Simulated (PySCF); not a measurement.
Ranking problems on computed properties.

All species are isolated and taken at one optimised geometry (atoms past krypton carry core potentials, spin–orbit coupling is left out); the electronic structure was computed with PySCF and density fitting.

Dipoles, sizes and rotational constants follow the conformer. The torsions of the flexible species, by atom-mapped SMILES:
- `[CH3:1][C:2](=[O:3])[OH:4]`: H–O4–C2–C1 -179°
- `[O:1]=[N:2][O:3][OH:4]`: O1–N2–O3–O4 0°, H–O4–O3–N2 0°

(1) Rank by lowest triplet excitation (Tamm–Dancoff), highest first (TDA wB97X-D/def2-SVPD at PBE0-D3(BJ)/def2-SVP geometries).
A. `BrBr` (Br2)
B. `CC(C)(C)[CH2][Zr]([F])([F])[F]` (C5H11F3Zr)
C. `CC(=O)O` (C2H4O2)
D. `[H]B([H])([H])<-N(C)C` (C2H10BN)

(2) Give the two extremes of that set in kJ/mol.

(3) Rank by lowest singlet excitation, lowest first (TDDFT wB97X-D/def2-SVPD at PBE0-D3(BJ)/def2-SVP geometries).
A. `[H]B([H])([H])<-N(C)C` (C2H10BN)
B. `CC(C)(C)[CH2][Zr]([F])([F])[F]` (C5H11F3Zr)
C. `BrBr` (Br2)
D. `CC(=O)O` (C2H4O2)

(4) Give the two extremes of that set as wavelengths.

(5) Rank by dipole moment, lowest first (B97-2/pcSseg-2 at PBE0-D3(BJ)/def2-TZVP geometries).
A. `C[C@@H](Cl)C#N`
B. `O=NOO`
C. `O=C1CCC(=O)O1`
D. `C#CCCl`

(6) Rank by static isotropic polarisability, highest first (wB97X-D/def2-SVPD at PBE0-D3(BJ)/def2-SVP geometries).
A. `CC(C)(C)[CH2][Zr]([F])([F])[F]` (C5H11F3Zr)
B. `[H]B([H])([H])<-N(C)C` (C2H10BN)
C. `CC(=O)O` (C2H4O2)
D. `BrBr` (Br2)

(7) Give the two extremes of that set as polarisability volumes in Å³.

(8) Rank by HOMO–LUMO gap, lowest first (B97-2/pcSseg-2 at PBE0-D3(BJ)/def2-TZVP geometries).
A. `ClB=S`
B. `O(O)N=O`
C. `C(C#C)Cl`
D. `C[C@@H](Cl)C#N`
E. `O=C1CCC(=O)O1`
F. `C#[C][Al]` [singlet]

(9) Rank by HOMO energy, lowest first (B97-2/pcSseg-2 at PBE0-D3(BJ)/def2-TZVP geometries).
A. `C#CCCl`
B. `C#[C][Al]` [singlet]
C. `O(N=O)O`
D. `O=C1CCC(=O)O1`

## Answers

(1) D (7.24 eV), C (5.47 eV), B (4.47 eV), A (2.09 eV).

(2) `BrBr` (Br2): 202 kJ/mol; `[H]B([H])([H])<-N(C)C`: 698 kJ/mol.

(3) C (2.79 eV), B (4.86 eV), D (5.96 eV), A (7.31 eV).

(4) `BrBr` (Br2): 445 nm; `[H]B([H])([H])<-N(C)C`: 170 nm.

(5) B (0.85 D), D (1.76 D), A (3.68 D), C (4.54 D).

(6) A (98.5 au), B (54.4 au), D (44.9 au), C (33.4 au).

(7) `CC(=O)O`: 4.95 Å³; `CC(C)(C)[CH2][Zr]([F])([F])[F]`: 14.60 Å³.

(8) F (4.27 eV), B (6.10 eV), A (7.06 eV), E (7.19 eV), C (7.46 eV), D (8.09 eV).

(9) C (-8.83 eV), D (-8.13 eV), A (-7.94 eV), B (-6.15 eV).

Wall time of the runs: B97-2/pcSseg-2 NMR shielding (6 runs, 3 to 11 atoms), 3.1 to 36 s each; TDDFT wB97X-D/def2-SVPD (4 runs, 2 to 20 atoms), 6.5 s to 1.9 min each. They ran on one thread of various AMD EPYC, Arm Neoverse and Intel Xeon processors (where recorded). The times give a sense of scale, and aren't a controlled comparison. Some hosts were shared, so the times are rough.
